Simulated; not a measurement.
Conformers of C4H10S, SMILES `CCCCS`, each relaxed with PBE0-D4/def2-TZVP. CBS adds the triple-zeta coupled-cluster correction to the MP2 limit.

Not all of them had a frequency check.

Conformer A:

```xyz
15

C     0.950    1.102    1.625
C    -0.212    0.421    0.923
C     0.154   -0.079   -0.467
C    -1.005   -0.766   -1.162
S    -0.645   -1.318   -2.849
H     1.794    0.417    1.744
H     0.667    1.455    2.618
H     1.305    1.964    1.053
H    -0.568   -0.420    1.529
H    -1.055    1.117    0.845
H     0.996   -0.778   -0.393
H     0.502    0.753   -1.087
H    -1.845   -0.076   -1.277
H    -1.370   -1.613   -0.576
H     0.331   -2.182   -2.527
```

Conformer B:

Cartesian coordinates in Å:
```
C 0.670 -1.856 -0.795
C -0.135 -0.898 0.066
C 0.450 0.503 0.087
C -0.339 1.497 0.920
S -2.013 1.850 0.315
H 0.236 -2.858 -0.791
H 0.707 -1.515 -1.833
H 1.702 -1.939 -0.441
H -0.186 -1.279 1.093
H -1.166 -0.849 -0.294
H 1.472 0.464 0.486
H 0.539 0.881 -0.939
H -0.495 1.109 1.931
H 0.200 2.441 1.023
H -1.642 2.448 -0.828
```

(1) Which is lowest in electronic energy at CCSD(T)/CBS (frozen core, def2 sets), and by how much? (Best estimate.)

(2) Give the energies relative to A (kJ/mol) with PBE-D4/def2-TZVPP, PBE0-D4/def2-TZVPP, ωB97X-V/def2-TZVPP, MP2/def2-TZVPP, CCSD/def2-TZVPP, SCS-MP2/def2-QZVPP, HF/CBS(def2). (An estimate is asked.)

Results:

(1) The calculation gave: A; B lies 0.9 kJ/mol higher. Gaps under about 2 kJ/mol don't settle the order.

(2) The program gave:
```json
{"level": "PBE-D4/def2-TZVPP", "B": "-0.2"}
{"level": "PBE0-D4/def2-TZVPP", "B": "0.1"}
{"level": "ωB97X-V/def2-TZVPP", "B": "0.5"}
{"level": "MP2/def2-TZVPP", "B": "0.5"}
{"level": "CCSD/def2-TZVPP", "B": "1.2"}
{"level": "SCS-MP2/def2-QZVPP", "B": "1.3"}
{"level": "HF/CBS(def2)", "B": "3.8"}
```

Wall times of runs on species here (15 atoms): PBE-D4/def2-TZVPP single point (2 runs), 2.4 to 3.8 s each; PBE0-D4/def2-TZVPP single point (2 runs), 2.8 to 4.6 s each; wB97X-V/def2-TZVPP single point (2 runs), 6.5 to 12 s each; MP2/def2-QZVPP single point (2 runs), 28 to 45 s each; PBE0-D4/def2-TZVP vibrational analysis, 4.7 min; CCSD(T)/def2-TZVPP single point (2 runs), 6.7 to 18 min each. They ran on 4 threads of Arm Neoverse V1 or Intel Xeon Platinum 8488C. The hosts were shared with other jobs. The program was a development build.
